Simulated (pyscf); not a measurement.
`[SiH3][Cl]` + `[Cl][TaH]([Cl])([Cl])[Cl]` -> `[Cl][Ta]([Cl])([Cl])([Cl])[Cl]` + `[SiH4]`, a four-centre exchange (singlet surface; Cl–Si, H–Ta broken, Cl–Ta, H–Si formed). Structures and frequencies: ωB97X-D3(BJ)/def2-SVP in PySCF. Energies in kcal/mol from the separated reactants.

GFN2-xTB: tblite. 

Q: In single points GFN2-xTB puts the saddle at -10.4 kcal/mol and the reaction energy at -10.3 kcal/mol. Should these be trusted to within a few kcal/mol? Compare with ωB97M-D3(BJ)/def2-TZVP.

A: ωB97M-D3(BJ)/def2-TZVP gives ΔE‡ = 11.4 kcal/mol and ΔE = -6.2 kcal/mol. GFN2-xTB lies 21.8 kcal/mol under it in the barrier and 4.1 kcal/mol under it in the reaction energy, so on this step it does not hold to within 3.0 kcal/mol. At GFN2-xTB this geometry lies under both sides (only just under the products), so its ΔE‡ may be no barrier of that level. ωB97M-D3(BJ)/def2-TZVP has limits of its own. On the reactant side the descent ends in an adduct with a Cl–Ta contact, 9.0 kcal/mol under the separated species and 11.7 kcal/mol under the saddle at ωB97X-D3(BJ)/def2-TZVP. On the product side the descent ends in an adduct with a H–Ta contact, 6.9 kcal/mol under the separated species and 19.6 kcal/mol under the saddle at ωB97X-D3(BJ)/def2-TZVP. What is counted as formed (Cl–Ta) is already present as a longer contact in the reactant adduct; forming that adduct is a step of its own. What is counted as broken (H–Ta) persists as a longer contact in the product adduct; parting that adduct is a step of its own. At ωB97X-D3(BJ)/def2-TZVP the barrier from the zero used here is 2.7 kcal/mol. This is the saddle that the search found; another between the same sides may lie lower. In the def2 sets elements past Kr carry core potentials, without spin-orbit coupling.
